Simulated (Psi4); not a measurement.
**CHCl3 (chloroform): levels of theory compared**

Wanted: a comparison of 5 runs (HF/6-311+G**, B3LYP/6-31G*, HSE06/6-311+G**, MP2/6-311+G**) of CHCl3 (chloroform). 

The results are computed with Psi4 1.11.

3 further runs of the same task are left out: 1 that didn't finish, 2 set aside as unsound or not needed.

### Step 1. The system as given

CHCl3 has 5 atoms, charge 0, and is taken as a singlet. As SMILES, `ClC(Cl)Cl`. The C2–Cl4 distance was set to 3.166 Å, away from the relaxed value. At this shape a bond of the SMILES string is far longer than usual.

Bond lengths: Cl1–C2 1.759 Å, C2–Cl3 1.759 Å, C2–H5 1.085 Å. Angles: Cl1–C2–Cl3 111.2°, Cl1–C2–H5 107.7°, Cl3–C2–H5 107.7°.

### Step 2. Energy and gradient at HF/6-311+G(d,p) (run 1)

job.inp reads:

```
memory 2.2 GB

molecule {
  0 1
  Cl     0.314615     0.668174     2.510890
  C      1.036195     0.361884     0.936200
  Cl     2.219955    -0.936486     1.022080
  Cl    -1.182490    -0.256800    -1.236530
  H      1.556095     1.263124     0.630020
  symmetry c1
  no_reorient
  no_com
}

set {
  reference     rhf
  puream        true
  e_convergence 1e-09
  d_convergence 1e-08
  scf_type      pk
}

e_tot, wfn = gradient("scf/6-311+G**", return_wfn=True)
oeprop(wfn, "MAYER_INDICES", "MULLIKEN_CHARGES", "QUADRUPOLE", title="SCF")
```

Run with:

```sh
psi4 -i job.inp -o job.out -n 1
```

job.out:

```text
[...]
  Running in c1 symmetry.
[...]
  Nuclear repulsion =  218.107461433922651
[...]
  Multiplicity = 1
[...]
  Nalpha       = 29
  Nbeta        = 29
[...]
    Number of basis functions: 118
[...]
   @RHF iter   1: -1416.64402438084107   -4.61505e-01   3.83302e-03 DIIS/ADIIS
[...]
   @RHF iter  15: -1416.80166790630460   -6.20730e-11   8.03016e-09 DIIS
[...]
    Orbital Energies [Eh]
    ---------------------
    Doubly Occupied:
       1A   -104.940667     2A   -104.940651     3A   -104.776244
       4A    -11.526180     5A    -10.665066     6A    -10.665040
       7A    -10.498179     8A     -8.133151     9A     -8.133134
      10A     -8.129910    11A     -8.129893    12A     -8.129527
      13A     -8.129510    14A     -7.965615    15A     -7.963558
      16A     -7.963556    17A     -1.275918    18A     -1.178184
      19A     -0.979907    20A     -0.938782    21A     -0.722448
      22A     -0.670940    23A     -0.607160    24A     -0.541691
      25A     -0.537703    26A     -0.520840    27A     -0.394587
      28A     -0.394545    29A     -0.361922
[...]
  @RHF Final Energy: -1416.80166790630460
   => Energetics <=
    Nuclear Repulsion Energy =            218.1074614339226514
    One-Electron Energy =               -2390.1892425557662136
    Two-Electron Energy =                 755.2801132155387904
    Total Energy =                      -1416.8016679063048286
[...]
  -Total Gradient:
     Atom            X                  Y                   Z
    ------   -----------------  -----------------  -----------------
       1        0.005215689040     0.009403716180     0.042022368499
       2       -0.034094316205     0.012543905022    -0.057094585293
       3        0.035871268699    -0.016413122692     0.018075932861
       4       -0.030553149230    -0.008855597522    -0.029559184138
       5        0.023560507691     0.003321099028     0.026555468052
[...]
 Multipole Moments:
 ------------------------------------------------------------------------------------
     Multipole            Electronic (a.u.)      Nuclear  (a.u.)        Total (a.u.)
 ------------------------------------------------------------------------------------
 L = 1.  Multiply by 2.5417464519 to convert [e a0] to [Debye]
 Dipole X            :        -55.9446622           58.1253772            2.1807150
 Dipole Y            :         11.0889911          -10.3792754            0.7097157
 Dipole Z            :        -83.5532235           85.5794601            2.0262366
 Magnitude           :                                                    3.0602041
 L = 2.  Multiply by 1.3450342976 to convert [e a0^2] to [Debye ang]
 Quadrupole XX       :       -453.1387467          421.7304145          -31.4083322
 Quadrupole XY       :         80.2637418          -79.9591877            0.3045541
[...]
  Mulliken Charges: (a.u.)
   Center  Symbol    Alpha    Beta     Spin     Total
       1    CL     8.33992  8.33992  0.00000  0.32015
       2     C     3.23899  3.23899  0.00000 -0.47797
       3    CL     8.33996  8.33996  0.00000  0.32007
       4    CL     8.73043  8.73043  0.00000 -0.46086
       5     H     0.35069  0.35069  0.00000  0.29861
   Total alpha = 29.00000, Total beta = 29.00000, Total charge = -0.00000
  Mayer Bond Indices:
[...]
```

Wall time 6.6 s (1 thread of Intel Xeon 6975P-C (Granite Rapids), shared host); peak memory 0.55 GiB.

### Step 3. Energy and gradient at B3LYP/6-31G(d) (spherical functions) (run 2)

job.inp reads:

```
memory 2200 mb

molecule system {
  Cl
  C 1 R2
  Cl 2 R3 1 A3
  Cl 2 R4 1 A4 3 D4
  H 2 R5 1 A5 3 D5

  R2 = 1.759017
  R3 = 1.759099
  A3 = 111.15337
  R4 = 3.1664
  A4 = 111.15318
  D4 = 124.37091
  R5 = 1.084562
  A5 = 107.73859
  D5 = -117.81437
  symmetry c1
  no_reorient
  no_com
}

set {
  basis                6-31G*
  reference            rks
  puream               true
  e_convergence        1e-09
  d_convergence        1e-08
  scf_type             pk
  dft_radial_points    99
  dft_spherical_points 590
}

e, wfn = gradient("b3lyp", return_wfn=True)
oeprop(wfn, "MAYER_INDICES", "DIPOLE", "MULLIKEN_CHARGES", title="B3LYP")
```

Run with:

```sh
psi4 -n 1 job.inp job.out
```

job.out (excerpt; [...] marks lines left out):

```text
[...]
  Running in c1 symmetry.
[...]
  Nuclear repulsion =  218.107434180851897
[...]
  Multiplicity = 1
[...]
  Nalpha       = 29
  Nbeta        = 29
[...]
    Number of basis functions: 70
[...]
   @RKS iter   1: -1418.99765980073312   -1.86397e-01   5.18812e-03 DIIS/ADIIS
[...]
   @RKS iter  16: -1419.15502259595382   -6.13909e-12   6.19851e-09 DIIS
[...]
  @RKS Final Energy: -1419.15502259595382
   => Energetics <=
    Nuclear Repulsion Energy =            218.1074341808518966
    One-Electron Energy =               -2391.4562514384224414
    Two-Electron Energy =                 827.0219812293718178
    DFT Exchange-Correlation Energy =     -72.8281865677550684
    Empirical Dispersion Energy =           0.0000000000000000
    VV10 Nonlocal Energy =                  0.0000000000000000
    Total Energy =                      -1419.1550225959540512
[...]
  -Total Gradient:
     Atom            X                  Y                   Z
    ------   -----------------  -----------------  -----------------
       1       -0.012703945391    -0.010261424987    -0.017851004324
       2        0.012897408629     0.033049051887     0.022619825605
       3       -0.012706155589    -0.020365288925    -0.003118204898
       4        0.023986366670     0.015842644963     0.010858780374
       5       -0.011466335712    -0.018269524827    -0.012512508683
[...]
 Multipole Moments:
 ------------------------------------------------------------------------------------
     Multipole            Electronic (a.u.)      Nuclear  (a.u.)        Total (a.u.)
 ------------------------------------------------------------------------------------
 L = 1.  Multiply by 2.5417464519 to convert [e a0] to [Debye]
 Dipole X            :          0.0333651           -1.7944449           -1.7610798
 Dipole Y            :         -1.4722359            0.4492480           -1.0229880
 Dipole Z            :         -1.0091967            0.3079047           -0.7012920
 Magnitude           :                                                    2.1540002
[...]
  Mulliken Charges: (a.u.)
   Center  Symbol    Alpha    Beta     Spin     Total
       1    CL     8.43014  8.43014  0.00000  0.13971
       2     C     3.11450  3.11450  0.00000 -0.22901
       3    CL     8.43018  8.43018  0.00000  0.13965
[...]
```

Wall time 9 s (1 thread of Intel Xeon 6975P-C (Granite Rapids), shared host); peak memory 0.67 GiB.

Runs 3 to 4 aren't shown in full; the table further down has their settings and results.

### Step 4. The energy at MP2/6-311+G(d,p) (run 5)

input.inp reads:

```
memory 2200 MB

molecule geom {
  Cl     0.314615     0.668174     2.510890
  C      1.036195     0.361884     0.936200
  Cl     2.219955    -0.936486     1.022080
  Cl    -1.182490    -0.256800    -1.236530
  H      1.556095     1.263124     0.630020
  symmetry c1
  no_reorient
  no_com
}

set basis 6-311+G**
set puream true
set e_convergence 1e-09
set d_convergence 1e-08
set scf_type pk
set num_frozen_docc 16
set mp2_type conv

energy('mp2')
```

Run with:

```sh
psi4 -n 1 input.inp input.out
```

input.out:

```text
[...]
  Running in c1 symmetry.
[...]
  Nuclear repulsion =  218.107461433922651
[...]
  Multiplicity = 1
[...]
  Nalpha       = 29
  Nbeta        = 29
[...]
    Number of basis functions: 118
[...]
   @RHF iter   1: -1416.64402438084107   -4.61505e-01   3.83302e-03 DIIS/ADIIS
[...]
   @RHF iter  15: -1416.80166790630460   -6.20730e-11   8.03016e-09 DIIS
[...]
    Orbital Energies [Eh]
    ---------------------
    Doubly Occupied:
       1A   -104.940667     2A   -104.940651     3A   -104.776244
       4A    -11.526180     5A    -10.665066     6A    -10.665040
       7A    -10.498179     8A     -8.133151     9A     -8.133134
      10A     -8.129910    11A     -8.129893    12A     -8.129527
      13A     -8.129510    14A     -7.965615    15A     -7.963558
      16A     -7.963556    17A     -1.275918    18A     -1.178184
      19A     -0.979907    20A     -0.938782    21A     -0.722448
      22A     -0.670940    23A     -0.607160    24A     -0.541691
      25A     -0.537703    26A     -0.520840    27A     -0.394587
      28A     -0.394545    29A     -0.361922
[...]
  @RHF Final Energy: -1416.80166790630460
   => Energetics <=
    Nuclear Repulsion Energy =            218.1074614339226514
    One-Electron Energy =               -2390.1892425557662136
    Two-Electron Energy =                 755.2801132155387904
    Total Energy =                      -1416.8016679063048286
[...]
 Multipole Moments:
 ------------------------------------------------------------------------------------
     Multipole            Electronic (a.u.)      Nuclear  (a.u.)        Total (a.u.)
 ------------------------------------------------------------------------------------
 L = 1.  Multiply by 2.5417464519 to convert [e a0] to [Debye]
 Dipole X            :        -55.9446622           58.1253772            2.1807150
 Dipole Y            :         11.0889911          -10.3792754            0.7097157
 Dipole Z            :        -83.5532235           85.5794601            2.0262366
 Magnitude           :                                                    3.0602041
[...]
	SCS-MP2 Total Energy (a.u.)        : -1417.37866196722780
	SOS-MP2 Total Energy (a.u.)        : -1417.32842062769305
	SCSN-MP2 Total Energy (a.u.)       : -1417.06694217904828
[...]
	SOS-PI-MP2 Total Energy (a.u.)     : -1417.41621274792442
[...]
	MP2 Total Energy (a.u.)            : -1417.39135252606593
[...]
```

It took 7.5 s on 1 thread of Intel Xeon 6975P-C (Granite Rapids), shared host; peak memory 0.98 GiB.

### Step 5. Overview of the runs

| run | level | integration grid | Cartesian functions | energy (Eh) | dipole moment (D) | HOMO energy (eV) | LUMO energy (eV) | wall time |
| --- | --- | --- | --- | --- | --- | --- | --- | --- |
| 1 | HF/6-311+G** | – | no | -1416.801668 | 7.78 | -9.85 | -2.96 | 6.6 s |
| 2 | B3LYP/6-31G* (spherical functions) | 99 radial × 590 angular | no | -1419.155023 | 5.47 | -7.44 | -5.68 | 9 s |
| 3 | B3LYP/6-31G* (Cartesian functions) | 99 radial × 590 angular | yes | -1419.165979 | 5.47 | -7.44 | -5.68 | 8.7 s |
| 4 | HSE06/6-311+G** | 99 radial × 590 angular | no | -1418.770954 | 5.72 | -7.52 | -6.13 | 23 s |
| 5 | MP2/6-311+G** | – | no | -1417.391353 | – | -9.85 | -2.96 | 7.5 s |

### Step 6. Results

```
                                           quantity           value
                                run 5: total energy  -1417.39135 Eh
         run 5: HOMO energy (Hartree–Fock orbitals)        -9.85 eV
         run 5: LUMO energy (Hartree–Fock orbitals)        -2.96 eV
       run 5: HOMO–LUMO gap (Hartree–Fock orbitals)         6.88 eV
run 5: correlation energy (16 core orbitals frozen)      -589.7 mEh
```

Over runs 1, 2, 3, 4 the dipole moment (its size) runs from 5.47 D (B3LYP/6-31G*) to 7.78 D (HF/6-311+G**). The two ends differ in method and basis. Over runs 1, 2, 3, 4 the HOMO–LUMO gap runs from 1.38 eV (HSE06/6-311+G**) to 6.88 eV (HF/6-311+G**). Exact exchange widens orbital gaps. Totals of different functionals can't be ranked against each other. In runs 1, 2, 3, 4, 5 a closed-shell determinant meets a far-stretched bond, which it describes badly. All runs together took 55 s, the longest 23 s.
